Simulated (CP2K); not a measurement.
# PM3 run of C3H6FNO (SMILES [H]/N=C\C(C)(O)F)

What is the vertical singlet–triplet gap of C3H6FNO at PM3? 

Program for the calculation: CP2K 2026.2.

### Step 1. The structure to begin with

C3H6FNO has 12 atoms, charge 0, and is taken as a singlet. SMILES: `[H]/N=C\C(C)(O)F`. Geometry: a rough force-field guess. This is one conformer, not always the lowest.

Bond lengths: C1–C2 1.465 Å, C2–O3 1.391 Å, C2–F4 1.323 Å, C2–C5 1.520 Å, C5–N6 1.323 Å, C1–H7 1.142 Å, C1–H8 1.120 Å, C1–H9 1.066 Å, O3–H10 1.019 Å, C5–H11 1.068 Å, N6–H12 1.039 Å. Some angles: C1–C2–O3 107.4°, C1–C2–F4 113.2°, C1–C2–C5 111.9°, O3–C2–F4 104.4°, O3–C2–C5 109.9°, F4–C2–C5 109.7°, C2–C5–N6 123.1°, C2–C1–H7 109.6°, C2–C1–H8 113.0°, C2–C1–H9 112.8°.

### Step 2. Energy and gradient at PM3

Contents of calc.inp:

```
&GLOBAL
 PROJECT calc
 RUN_TYPE ENERGY_FORCE
 PRINT_LEVEL MEDIUM
&END GLOBAL

&FORCE_EVAL
 METHOD Quickstep
 &DFT
  # Quickstep
  &QS
   METHOD PM3
   EPS_DEFAULT 1.0E-10
   &SE
    &COULOMB
     CUTOFF [angstrom] 50
     RC_RANGE [angstrom] 0
    &END COULOMB
    &EXCHANGE
     CUTOFF [angstrom] 50
     RC_RANGE [angstrom] 0
    &END EXCHANGE
   &END SE
  &END QS
  # no periodic images
  &POISSON
   PERIODIC NONE
   POISSON_SOLVER ANALYTIC
  &END POISSON
  &SCF
   SCF_GUESS ATOMIC
   EPS_SCF 1.0E-07
   MAX_SCF 80
   &DIAGONALIZATION
    ALGORITHM STANDARD
   &END DIAGONALIZATION
   &MIXING
    METHOD DIRECT_P_MIXING
    ALPHA 0.4
   &END MIXING
  &END SCF
  # extra output
  &PRINT
   &MOMENTS
    PERIODIC F
    REFERENCE COM
    MAX_MOMENT 1
   &END MOMENTS
   &MO ON
    ENERGIES T
    OCCUPATION_NUMBERS T
    NDIGITS 6
    &EACH
     QS_SCF 0
    &END EACH
    ADD_LAST NUMERIC
   &END MO
   &HIRSHFELD OFF
   &END HIRSHFELD
  &END PRINT
 &END DFT
 &SUBSYS
  &CELL
   ABC 11 11.3 12
   PERIODIC NONE
  &END CELL
  &COORD
   C      4.709650     5.411700     4.979700
   C      5.724550     5.340100     6.033200
   O      6.564550     4.273400     5.730500
   F      5.222750     5.037100     7.219400
   C      6.532350     6.623700     6.131400
   N      6.669350     7.307300     7.255700
   H      3.984750     6.265100     5.203800
   H      5.138450     5.665400     3.976100
   H      4.094550     4.541500     4.939100
   H      6.923050     3.992700     6.641600
   H      7.015250     6.999000     5.256300
   H      6.168250     6.819300     8.023900
  &END COORD
 &END SUBSYS
 # extra output
 &PRINT
  &FORCES ON
  &END FORCES
 &END PRINT
&END FORCE_EVAL
```

Command:

```console
$ OMP_NUM_THREADS=1 cp2k.psmp -i calc.inp > calc.out 2>&1
```

What it wrote:

```text
CP2K| version string:                                       CP2K version 2026.2
[...]
 GLOBAL| Method name                                                        CP2K
[...]
 GLOBAL| Run type                                                   ENERGY_FORCE
[...]
                             - Atoms:                                         12
[...]
                             - Spherical basis functions:                     30
[...]
 Number of electrons:                                                         36
[...]
     1 P_Mix/Diag. 0.40E+00    0.0     0.74162626       -40.8320573347 -4.08E+01
[...]
    24 DIIS/Diag.  0.44E-07    0.0     0.00000002       -49.3825450965 -2.56E-13
  *** SCF run converged in    24 steps ***
  Core-core repulsion energy [eV]:                           3309.61847046864432
  Core Hamiltonian energy [eV]:                             -2184.02773726478836
  Two-electron integral energy [eV]:                        -4938.71624727888138
  Electronic energy [eV]:                                   -4653.38586090422905
  Total energy [eV]:                                        -1343.76739043558496
  Atomic reference energy [eV]:                              1340.69245357421005
  Heat of formation [kcal/mol]:                               -70.90973418996907
[...]
 SE_DIPOLE| Moment [Debye]          0.82230943       0.63361765       0.38788695
 SE_DIPOLE| Derivative [a.u.]       0.00000000       0.00000000       0.00000000
 ENERGY| Total FORCE_EVAL ( QS ) energy [hartree]            -49.382545096537456
 FORCES| Atomic forces [hartree/bohr]
 FORCES|   Atom     x               y               z               |f|
 FORCES|      1 -4.40104577E-02  5.26488749E-02 -4.04821973E-02   7.96720322E-02
 FORCES|      2  4.33093025E-02  1.37949732E-02 -2.16145313E-02   5.03307553E-02
 FORCES|      3  3.25952064E-02 -3.21912083E-02  5.79869984E-02   7.39000227E-02
 FORCES|      4 -2.62512442E-02 -2.36578179E-02  5.66973129E-02   6.68087229E-02
 FORCES|      5  7.24532119E-03  4.38076096E-02  6.40417737E-02   7.79291352E-02
 FORCES|      6 -2.43417539E-02 -5.32773974E-02 -2.92452225E-02   6.54697266E-02
 FORCES|      7  1.31608173E-02 -1.46319716E-02 -5.38735152E-03   2.04040502E-02
 FORCES|      8 -4.57513927E-03 -8.15213326E-03  1.17096457E-02   1.49834902E-02
 FORCES|      9 -9.20410371E-03 -1.96524068E-02 -6.67436954E-03   2.27041808E-02
 FORCES|     10 -1.47392022E-02  1.10905333E-02 -5.33661067E-02   5.64640182E-02
 FORCES|     11  8.22319079E-03  5.97772227E-03 -1.58343396E-02   1.88170226E-02
 FORCES|     12  1.85880626E-02  2.42432219E-02 -1.78316122E-02   3.53725356E-02
 FORCES| Sum     1.47104551E-15  5.82867088E-16 -8.88178420E-16
[...]
```

Run time: 0.44 s. Hardware: 1 thread of Arm Neoverse N1, shared host; peak memory 0.14 GiB.

### Step 3. The triplet

Contents of run.inp:

```
&GLOBAL
  PROJECT_NAME run
  RUN_TYPE ENERGY_FORCE
  PRINT_LEVEL MEDIUM
&END

&FORCE_EVAL
  METHOD QUICKSTEP
  &DFT
    CHARGE 0
    MULTIPLICITY 3
    UNRESTRICTED_KOHN_SHAM T
    &QS
      METHOD PM3
      EPS_DEFAULT 1.0E-10
      &SE
        &COULOMB
          CUTOFF [angstrom] 50
          RC_RANGE [angstrom] 0
        &END
        &EXCHANGE
          CUTOFF [angstrom] 50
          RC_RANGE [angstrom] 0
        &END
      &END
    &END
    &POISSON
      PERIODIC NONE
      POISSON_SOLVER ANALYTIC
    &END
    &SCF
      SCF_GUESS ATOMIC
      EPS_SCF 1.0E-07
      MAX_SCF 40
      &OT ON
        MINIMIZER DIIS
        PRECONDITIONER FULL_ALL
      &END
      &OUTER_SCF
        EPS_SCF 1.0E-07
        MAX_SCF 5
      &END
    &END
    &PRINT
      &MOMENTS
        PERIODIC F
        REFERENCE COM
        MAX_MOMENT 1
      &END
      &MO_CUBES
        NLUMO 5
        NHOMO -1
        WRITE_CUBE F
      &END
      &HIRSHFELD OFF
      &END
    &END
  &END
  &SUBSYS
    &CELL
      ABC [angstrom] 11 11.3 12
      PERIODIC NONE
    &END
    &COORD
      C      4.709650     5.411700     4.979700
      C      5.724550     5.340100     6.033200
      O      6.564550     4.273400     5.730500
      F      5.222750     5.037100     7.219400
      C      6.532350     6.623700     6.131400
      N      6.669350     7.307300     7.255700
      H      3.984750     6.265100     5.203800
      H      5.138450     5.665400     3.976100
      H      4.094550     4.541500     4.939100
      H      6.923050     3.992700     6.641600
      H      7.015250     6.999000     5.256300
      H      6.168250     6.819300     8.023900
    &END
  &END
  &PRINT
    &FORCES ON
    &END
  &END
&END
```

Command:

```console
$ OMP_NUM_THREADS=1 cp2k.psmp -i run.inp > run.out 2>&1
```

What it wrote (excerpt; [...] marks lines left out):

```text
CP2K| version string:                                       CP2K version 2026.2
[...]
 GLOBAL| Method name                                                        CP2K
[...]
 GLOBAL| Run type                                                   ENERGY_FORCE
[...]
                             - Atoms:                                         12
[...]
                             - Spherical basis functions:                     30
[...]
 Number of electrons:                                                         19
[...]
     1 OT DIIS     0.15E+00    0.0     0.15028161       -42.1630821703 -4.22E+01
[...]
    27 OT DIIS     0.15E+00    0.0     0.00000010       -49.2891085041 -2.55E-11
  *** SCF run converged in    27 steps ***
  Core-core repulsion energy [eV]:                           3309.61847046864432
  Core Hamiltonian energy [eV]:                             -2181.79563376263923
  Two-electron integral energy [eV]:                        -4938.09537631760577
  Electronic energy [eV]:                                   -4650.84332192144211
  Total energy [eV]:                                        -1341.22485145279757
  Atomic reference energy [eV]:                              1340.69245357421005
  Heat of formation [kcal/mol]:                               -12.27738771750375
[...]
 SE_DIPOLE| Moment [Debye]          0.08971834      -0.70101881      -0.97343475
 SE_DIPOLE| Derivative [a.u.]       0.00000000       0.00000000       0.00000000
 *** WARNING in qs_scf_post_se.F:140 :: Printing of MO cube files not ***
 *** implemented for Semi-Empirical method.                           ***
 ENERGY| Total FORCE_EVAL ( QS ) energy [hartree]            -49.289108504124826
[...]
```

Wall time 2 s (1 thread of Arm Neoverse N1, shared host); peak memory 0.14 GiB.

### Step 4. Results

At PM3:

| quantity | value |
| --- | --- |
| singlet: total energy | -49.38255 Eh |
| singlet: dipole moment | 1.11 D |
| singlet: HOMO energy | -10.62 eV |
| singlet: heat of formation at this unrelaxed shape | -70.9 kcal/mol |
| singlet: largest force on an atom | 4.097 eV/Å |
| triplet: total energy | -49.28911 Eh |
| triplet: dipole moment | 1.20 D |
| triplet: heat of formation at this unrelaxed shape | -12.3 kcal/mol |
| triplet: largest force on an atom | 4.102 eV/Å |
| vertical energy of the triplet above the singlet | 2.543 eV |

In words: At this shape the triplet lies 2.54 eV (245 kJ/mol) above the singlet. The largest force (singlet) is 4.10 eV/Å: the shape isn't a stationary point for this species at this level.
